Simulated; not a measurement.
CHN, charge -1, doublet, at the geometry of the source list (a state made from the parent by changing its charge; the spin is typed, not shown lowest) (a gas-phase anion, which may not be bound at this level), atoms displaced at random by about 0.1 Å a coordinate. Base run: PBE0/cc-pVTZ run with an electronic-structure code.

The input:
Input:
```yaml
crystal:
  periodic: [false, false, false]
  atoms:
    - {symbol: C, position_ang: [1.17830970, 0.34965145, 0.19880719]}
    - {symbol: N, position_ang: [0.04840756, -0.00746091, -0.05875166]}
    - {symbol: H, position_ang: [-1.01540958, -0.13543584, 0.09171423]}
basis:
  gaussian:
    orbitals: cc-pVTZ
hamiltonian:
  xc: pbe0
total_charge: -1
magnetization: {spin_polarized: true, initial_magnetization: 1}
relax: {}
```

Each row names what was changed in the base input (with any setting that the change needs).

```json
[
 {"change": "base", "ΔE vs base (kcal/mol)": "0.000", "optimiser steps": "15"},
 {"change": "relax = escape_saddle: false", "ΔE vs base (kcal/mol)": "0.000", "optimiser steps": "15"},
 {"change": "relax = f_tol: 0.002", "ΔE vs base (kcal/mol)": "0.000", "optimiser steps": "19"},
 {"change": "relax = f_tol: 0.05", "ΔE vs base (kcal/mol)": "0.193", "optimiser steps": "7"},
 {"change": "relax = f_tol: 0.1", "ΔE vs base (kcal/mol)": "0.197", "optimiser steps": "6"}
]
```

A gas-phase anion may not be bound at this level; its values then depend on the basis.
